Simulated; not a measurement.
# What each rung costs, and what it gives

Saddle point of CH5NO2S, singlet (CH₂O₂S ([OH][C]([OH])[S]) + NH₃ → CH₂O₂S ([O][C]([OH])[SH]) + NH₃; bonds formed: H1–N7, S5–H6; bonds broken: H1–O2, H6–N7), PBE0-D4/def2-TZVP structure:

```
10
angstrom
H -1.2566 0.1735 -0.0711
O 0.0069 0.6019 1.0861
C 1.1079 0.2016 0.7062
O 2.1830 0.4403 1.4734
S 1.4683 -0.6620 -0.7420
H -0.2293 -0.5832 -1.1255
N -1.3938 -0.3060 -0.9841
H 1.8531 0.9238 2.2444
H -1.9934 -1.1172 -0.8961
H -1.7460 0.3272 -1.6914
```

Barriers are electronic and count from the start structure reached by relaxing down the imaginary mode.

Computed with an electronic-structure code (basis: as named in each row); correlated methods freeze the cores. B3LYP uses VWN-RPA correlation. Extrapolation: Hartree–Fock as exp(−7.88 √X), correlation as X^−2.97.

Times are rough, for one single point on 4 threads of a shared host (Arm Neoverse V2).

The estimate by CCSD(T) at an estimated basis limit (MP2 extrapolated from triple and quadruple zeta, plus CCSD(T) − MP2 in triple zeta) is 0.229 eV.

```
      method       basis  time (s)  barrier (eV)  method less estimate
          HF      STO-3G   under 1         0.915                 0.686
      PBE-D4      STO-3G   under 1         0.036                -0.193
       SPW92    def2-SVP   under 1         0.023                -0.206
    B3LYP-D4       6-31G   under 1         0.025                -0.204
      PBE-D4    def2-SVP   under 1         0.069                -0.160
     PBE0-D4    def2-SVP   under 1         0.140                -0.089
       SPW92  def2-TZVPP   under 1         0.025                -0.204
      PBE-D4  def2-TZVPP         1         0.077                -0.153
     BLYP-D4  def2-TZVPP         1         0.121                -0.108
    BHLYP-D4  def2-TZVPP         2         0.262                 0.033
    B3LYP-D4  def2-TZVPP         2         0.180                -0.049
     PBE0-D4  def2-TZVPP         2         0.149                -0.080
CAM-B3LYP-D4  def2-TZVPP         2         0.211                -0.018
     wB97M-V    def2-SVP         3         0.237                 0.008
   r2SCAN-D4  def2-TZVPP         3         0.112                -0.117
  r2SCAN0-D4  def2-TZVPP         3         0.175                -0.055
     CCSD(T)    def2-SVP         4         0.260                 0.031
    PBE-QIDH  def2-TZVPP         4         0.200                -0.029
      B2PLYP  def2-TZVPP         4         0.208                -0.021
  RPA on PBE  def2-TZVPP         4         0.274                 0.045
     wB97X-V  def2-TZVPP         5         0.210                -0.019
      B97M-V  def2-TZVPP         6         0.211                -0.018
     wB97M-V  def2-TZVPP         6         0.242                 0.013
         MP2  def2-QZVPP        15         0.198                -0.031
     CCSD(T)  def2-TZVPP       110         0.255                 0.026
```

All methods are single points on the PBE0-D4 structures.

T1 diagnostic: at most 0.016.

Labels in which every atom is bracketed show which atoms are joined, not bond orders.
